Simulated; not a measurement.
Input for the program: R-PBE/def2-TZVPPD on CH4 (SMILES C). Files ending in .json are basis or fitting sets from the Basis Set Exchange.

Input:
```yaml
crystal:
  periodic: [false, false, false]
  atoms:
    - {symbol: C, position_ang: [-0.07214757, 0.03071070, -0.15670475]}
    - {symbol: H, position_ang: [0.04576111, 0.26599455, -1.21319241]}
    - {symbol: H, position_ang: [-0.64911593, -0.88962410, -0.06233894]}
    - {symbol: H, position_ang: [0.91145090, -0.10370336, 0.29224828]}
    - {symbol: H, position_ang: [-0.59418863, 0.84834177, 0.33872734]}
basis:
  gaussian:
    orbitals: def2-TZVPPD.json
hamiltonian:
  xc: {name: PBE}
scf: {lower_state_search: off}
```

Output:

```
WARN dft: RAYON_NUM_THREADS=1 ignored (pool sized by the plan → 1); use --threads N
Functional definition: PBE
these checks for a lower state are left out or cut short: stability, starts, cluster_reference, orbital_swaps, neighbouring_geometries, increment
integrals: 0.01 GiB planned
410 factors; their error is unknown
mean field: 0.20 GiB planned
mean field evaluation 1: about -1093.6267 eV, gradient 5.8e1 eV
mean field evaluation 2: about -1085.4228 eV, gradient 7.3e1 eV
mean field evaluation 4: about -1101.1081 eV, gradient 2.4e-1 eV
mean field evaluation 8: about -1101.0898 eV, gradient 6.9e-3 eV
mean field -1101.08979154 eV, -40.4643034935 hartree, gradient 7.3e-6 eV, S^2 0.000000; 0 other end points of the search recorded, 0 dependent functions left out
reference -1101.08982262 eV, -40.4643046358 hartree; 5, 5 occupied and 100, 100 virtual orbitals, 410 factors
Total energy: -1101.08982262 eV, -40.4643046358 hartree
Checks for a lower state left out: stability, starts, cluster_reference, orbital_swaps, neighbouring_geometries, increment
```

Self-consistency was reached.

Cost: very roughly 0.5 core-seconds.
